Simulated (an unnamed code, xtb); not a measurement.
Ligand exchange: SiH2Cl2 + BH(CH3)(SiH3) → SiH2(SiH3)Cl + BH(CH3)Cl

Species: SiH2Cl2 (dichlorosilane (DCS)) `Cl[SiH2]Cl`, singlet; BH(CH3)(SiH3), singlet; SiH2(SiH3)Cl, singlet; BH(CH3)Cl, singlet. The partners trade Cl for SiH3: Si–Cl and B–SiH3 bonds give way to Si–SiH3 and B–Cl.

Shapes, held fixed at every level: PBE0-D4/def2-TZVP. Programs: unnamed code, xtb 6.7.1. The zero-point and thermal change to 298 K, harmonic and unscaled (PBE0-D4/def2-TZVP), is +1.1 kJ/mol.

```
                level                    kind  ΔH(298 K) (kJ/mol)  less CCSD(T)/CBS estimate core time (sum over the molecules)
             GFN1-xTB          semi-empirical              +103.9                     +128.2                                  –
     SPW92/def2-TZVPP                     LDA               -34.7                      -10.4                              9.4 s
r2SCAN0-D4/def2-TZVPP           global hybrid               -26.6                       -2.3                               31 s
   wB97X-V/def2-TZVPP  range-separated hybrid               -25.2                       -0.9                               54 s
    B2PLYP/def2-TZVPP           double hybrid               -25.9                       -1.6                               30 s
     CCSD(T)/def2-SVP   coupled cluster or CI               -40.3                      -16.0                               10 s
        CCSD/def2-SVP   coupled cluster or CI               -38.2                      -13.9                                  –
 CCSD(T)/CBS estimate   coupled cluster or CI               -24.3                        0.0                            4.8 min
```

The highest level, CCSD(T)/CBS estimate, gives ΔH(298 K) = -24.3 kJ/mol; the levels span -40.3 to +103.9. They disagree on the sign: 1 of 8 are positive. GFN1-xTB strays far from the other rows. The column of differences is taken from that level and isn't an error. No measured value is set beside it here. The CBS estimate extrapolates MP2 from def2-TZVPP and def2-QZVPP and adds CCSD(T) − MP2 in the triple-zeta set, cores frozen. Core time is wall time times threads, on shared x86 and Arm servers, and rough.

Run times (wall time), on various AMD EPYC, Arm Neoverse and Intel Xeon processors (where recorded), for example: CCSD(T)/def2-SVP single point in the unnamed code (4 runs, 5 to 10 atoms), 0.55 to 2.1 s each on 2 threads; wB97X-V/def2-TZVPP single point in the unnamed code (4 runs, 5 to 10 atoms), 5 to 9 s each on 2 threads; PBE0-D4/def2-TZVP vibrational analysis in the unnamed code (4 runs, 5 to 10 atoms), 25 s to 1.8 min each on 2 threads. Each time covers all that its run computed. Some hosts were shared, and the unnamed code was a development build.
